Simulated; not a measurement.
Species: C7H11, charge 0, multiplicity 2. It need not be the lowest isomer of its formula. 
Geometry from a B3LYP-D3(BJ)/def2-TZVP optimisation:
```
C
C 1 1.3283
H 2 1.0834 1 121.63
H 2 1.0835 3 116.94 1 -179.82
C 1 1.5036 2 123.14 3 178.47
H 5 1.0912 1 110.33 2 -0.04
H 5 1.0978 6 107.17 1 -118.70
C 1 1.5118 2 122.55 3 0.40
H 8 1.0911 1 110.65 2 7.23
H 8 1.1069 9 106.04 1 116.33
C 8 1.4932 9 111.30 10 118.61
H 11 1.0822 8 119.19 9 -28.35
C 11 1.4879 12 120.07 8 165.65
H 13 1.0922 11 110.77 12 26.38
H 13 1.1048 14 105.82 11 118.82
C 5 1.5350 6 110.69 7 -118.17
H 16 1.0925 5 110.09 6 58.88
H 16 1.0933 17 107.33 5 118.40
```
Charge 0, spin multiplicity 2.


Quantity: enthalpy of formation at 298 K (from the atomisation energy, B3LYP-D3(BJ)/def2-TZVP harmonic zero-point and thermal terms from the program, and the atoms' enthalpies of formation in the G2/97 table; no spin-orbit terms, and no core term in the frozen-core levels), in kcal/mol. Valence correlation only, unless marked. Open shells are spin-unrestricted. Spin-orbit coupling is left out. Non-relativistic. The coupled-cluster limit lacks core correlation, which all-electron functionals hold. CBS marks a two-point X^-3 extrapolation of the correlation energy; Hartree-Fock from the larger set. [CCSD(T)-MP2]/basis is that difference in the basis named.

```tsv
level	program	enthalpy of formation at 298 K (kcal/mol)
HF/STO-3G	unnamed code	168.0
HF/6-31G*	unnamed code	483.0
B3LYP-D4/def2-TZVPD	unnamed code + dftd4	39.3
PBE0/def2-TZVP	unnamed code	26.2
BHLYP-D4/def2-TZVPD	unnamed code + dftd4	81.7
r2SCAN0-D4/def2-TZVPD	unnamed code + dftd4	48.3
B2PLYP-D4/def2-TZVPD	unnamed code + dftd4	56.0
MP2/STO-3G	unnamed code	0.5
CCSD/6-31G	unnamed code	272.1
RI-MP2/CBS(cc-pVTZ,cc-pVQZ)+[CCSD(T)-MP2]/cc-pVTZ	unnamed code	43.3
```
